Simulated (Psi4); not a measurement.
# CH4AlCl (SMILES [CH3][AlH][Cl]) at TPSS/aug-cc-pVDZ

What is the vertical singlet–triplet gap of CH4AlCl at TPSS/aug-cc-pVDZ? 

Program for the calculation: Psi4 1.11.

1 further run of the same task is left out (set aside as unsound or not needed).

### Step 1. The structure to begin with

CH4AlCl: 7 atoms, total charge 0, spin state singlet. SMILES: `[CH3][AlH][Cl]`. The coordinates come from a PBE0-D4/def2-TZVP relaxation.

Bond lengths: C1–Al2 1.938 Å, Al2–Cl3 2.105 Å, C1–H4 1.095 Å, C1–H5 1.091 Å, C1–H6 1.095 Å, Al2–H7 1.579 Å. Angles: C1–Al2–Cl3 119.4°, C1–Al2–H7 124.6°, Cl3–Al2–H7 116.1°, Al2–C1–H4 110.5°, Al2–C1–H5 112.6°, Al2–C1–H6 110.6°, H4–C1–H5 108.2°, H4–C1–H6 106.4°, H5–C1–H6 108.2°.

### Step 2. Energy and gradient at TPSS/aug-cc-pVDZ

The input, ch4alcl.dat:

```
memory 1600 mb

molecule m {
  0 1
  C     -0.712200     0.523000    -0.285500
  Al     0.857100    -0.506700     0.197600
  Cl     0.695700    -2.008100     1.663900
  H     -0.538800     1.590300    -0.112400
  H     -1.598400     0.225700     0.277700
  H     -0.932100     0.413800    -1.352500
  H      2.289900    -0.306000    -0.434600
  symmetry c1
}

set {
  basis aug-cc-pVDZ
  reference rks
  puream true
  e_convergence 1e-09
  d_convergence 1e-08
  scf_type pk
  dft_radial_points 99
  dft_spherical_points 590
}

E, wfn = gradient("tpss", return_wfn=True)
oeprop(wfn, "WIBERG_LOWDIN_INDICES", "LOWDIN_CHARGES", "MAYER_INDICES")
```

Started as:

```bash
$ psi4 -n 1 ch4alcl.dat ch4alcl.out
```

ch4alcl.out:

```text
[...]
  Running in c1 symmetry.
[...]
  Nuclear repulsion =  125.578319224039163
[...]
  Multiplicity = 1
[...]
  Nalpha       = 20
  Nbeta        = 20
[...]
    Number of basis functions: 113
[...]
   @RKS iter   1:  -742.82022354986475   -1.45266e-01   8.05479e-03 DIIS/ADIIS
[...]
   @RKS iter  12:  -743.26670167965460    2.27374e-13   2.52288e-09 DIIS
[...]
    Orbital Energies [Eh]
    ---------------------
    Doubly Occupied:
       1A   -100.989484     2A    -55.672387     3A     -9.986919
       4A     -9.229000     5A     -7.004646     6A     -7.001194
       7A     -6.999744     8A     -4.014504     9A     -2.589438
      10A     -2.583482    11A     -2.579020    12A     -0.749834
      13A     -0.642877    14A     -0.389498    15A     -0.371475
      16A     -0.369181    17A     -0.311639    18A     -0.299475
      19A     -0.296427    20A     -0.260589
[...]
  @RKS Final Energy:  -743.26670167965460
   => Energetics <=
    Nuclear Repulsion Energy =            125.5783192240391628
    One-Electron Energy =               -1276.2634931083280208
    Two-Electron Energy =                 461.3316583397744353
    DFT Exchange-Correlation Energy =     -53.9131861351402151
    Empirical Dispersion Energy =           0.0000000000000000
    VV10 Nonlocal Energy =                  0.0000000000000000
    Total Energy =                       -743.2667016796546022
[...]
 Multipole Moments:
 ------------------------------------------------------------------------------------
     Multipole            Electronic (a.u.)      Nuclear  (a.u.)        Total (a.u.)
 ------------------------------------------------------------------------------------
 L = 1.  Multiply by 2.5417464519 to convert [e a0] to [Debye]
 Dipole X            :          2.8698266           -3.0946823           -0.2248557
 Dipole Y            :         -5.4281722            5.9623888            0.5342166
 Dipole Z            :          4.2214539           -4.6563575           -0.4349036
 Magnitude           :                                                    0.7246300
[...]
  -Total Gradient:
     Atom            X                  Y                   Z
    ------   -----------------  -----------------  -----------------
       1       -0.000043508648     0.000514833704    -0.000621268201
       2       -0.005895446671    -0.005757391992     0.007258329034
       3        0.000857020212     0.010204120427    -0.009877949467
       4       -0.000797909872    -0.007139049529    -0.000984822058
       5        0.006164106113     0.001625140456    -0.003474855566
       6        0.001721011342     0.000507607205     0.007100069511
       7       -0.002000167996     0.000058281423     0.000586157815
[...]
```

It took 65 s on 1 thread of Intel Xeon 6975P-C (Granite Rapids), shared host; peak memory 0.74 GiB.

### Step 3. The triplet, same level

The input, ch4alcl.xyz:

```xyz
7
CH4AlCl
C     -0.712200     0.523000    -0.285500
Al     0.857100    -0.506700     0.197600
Cl     0.695700    -2.008100     1.663900
H     -0.538800     1.590300    -0.112400
H     -1.598400     0.225700     0.277700
H     -0.932100     0.413800    -1.352500
H      2.289900    -0.306000    -0.434600
```

The input, run_ase.py:

```python
import numpy as np
from ase.calculators.psi4 import Psi4
from ase.io import read

atoms = read('ch4alcl.xyz')
calc = Psi4(atoms=atoms, method='tpss', basis='aug-cc-pVDZ', memory='1600MB', num_threads=1, charge=0, multiplicity=3, label='calc', reference='uks')
calc.psi4.set_options({'puream': True, 'e_convergence': 1e-09, 'd_convergence': 1e-08, 'scf_type': 'pk', 'dft_radial_points': 99, 'dft_spherical_points': 590, 'maxiter': 200})
atoms.calc = calc

forces = atoms.get_forces()
print(f'energy: {atoms.get_potential_energy():.6f} eV')
print('forces / eV A^-1')
print(np.round(forces, 5))
```

Started as:

```bash
$ python run_ase.py
```

calc.dat, shortened:

```text
[...]
  Running in c1 symmetry.
[...]
  Nuclear repulsion =  125.578319224039163
[...]
  Multiplicity = 3
[...]
  Nalpha       = 21
  Nbeta        = 19
[...]
    Number of basis functions: 113
[...]
   @UKS iter   1:  -742.50609245386715    1.68866e-01   8.35515e-03 DIIS/ADIIS
[...]
   @UKS iter  16:  -743.08715556204288   -3.01270e-11   6.49754e-09 DIIS
[...]
   @S^2 Observed:                2.004146339E+00
[...]
  @UKS Final Energy:  -743.08715556204288
   => Energetics <=
    Nuclear Repulsion Energy =            125.5783192240391628
    One-Electron Energy =               -1275.4769127569591092
    Two-Electron Energy =                 460.6403706366110100
    DFT Exchange-Correlation Energy =     -53.8289326657339657
    Empirical Dispersion Energy =           0.0000000000000000
    VV10 Nonlocal Energy =                  0.0000000000000000
    Total Energy =                       -743.0871555620428808
[...]
 Multipole Moments:
 ------------------------------------------------------------------------------------
     Multipole            Electronic (a.u.)      Nuclear  (a.u.)        Total (a.u.)
 ------------------------------------------------------------------------------------
 L = 1.  Multiply by 2.5417464519 to convert [e a0] to [Debye]
 Dipole X            :          2.4563884           -3.0946823           -0.6382940
 Dipole Y            :         -5.3421608            5.9623888            0.6202280
 Dipole Z            :          4.2724085           -4.6563575           -0.3839490
 Magnitude           :                                                    0.9692878
[...]
  -Total Gradient:
     Atom            X                  Y                   Z
    ------   -----------------  -----------------  -----------------
       1        0.035442289685    -0.034212822537     0.021063125394
       2       -0.015345452987     0.007755630801    -0.002368762350
       3        0.001841608713     0.017407972747    -0.017013049258
       4       -0.006615551408    -0.003691014755    -0.005488593708
       5       -0.000689501279     0.009758411591    -0.009063462160
       6       -0.003130714402     0.006890854864     0.005689457302
       7       -0.011498948617    -0.003893081746     0.007165057002
[...]
```

Standard output:

```text
energy: -20220.431440 eV
forces / eV A^-1
[[-1.82252  1.75929 -1.08311]
 [ 0.78909 -0.39881  0.12181]
 [-0.0947  -0.89515  0.87485]
 [ 0.34019  0.1898   0.28223]
 [ 0.03546 -0.5018   0.46606]
 [ 0.16099 -0.35434 -0.29256]
 [ 0.5913   0.20019 -0.36844]]
```

Run time: 99 s. Hardware: 1 thread of Intel Xeon 6975P-C (Granite Rapids), shared host; peak memory 0.78 GiB.

### Step 4. Results

At TPSS/aug-cc-pVDZ:

| quantity | value |
| --- | --- |
| singlet: total energy | -743.26670 Eh |
| singlet: dipole moment | 1.84 D |
| singlet: HOMO energy | -7.09 eV |
| singlet: LUMO energy | -1.84 eV |
| singlet: HOMO–LUMO gap | 5.25 eV |
| singlet: largest force on an atom | 0.732 eV/Å |
| triplet: total energy | -743.08716 Eh |
| triplet: dipole moment | 2.46 D |
| triplet: HOMO energy (highest over α and β) | -2.62 eV |
| triplet: ⟨S²⟩ | 2.004 |
| triplet: largest force on an atom | 2.755 eV/Å |
| vertical energy of the triplet above the singlet | 4.886 eV |

**Reading.** At this shape the triplet lies 4.89 eV (471 kJ/mol) above the singlet. The largest force (singlet) is 0.73 eV/Å: the shape isn't a stationary point for this species at this level.
